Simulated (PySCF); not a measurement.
Acid–base and redox partners of c1ccoc1. All species are isolated molecules in the gas phase. Strings in code marks are SMILES.

Level of theory: M06-2X/def2-TZVPD // B3LYP-D3(BJ)/def2-TZVPD run with PySCF. 

```csv
species,HOMO (eV)
neutral parent (`c1ccoc1`),-7.84
proton removed from C1 (`[c-]1ccoc1` (not the most acidic site)),-1.11
proton removed from C3 (`o1[c-]ccc1`),-1.43
```
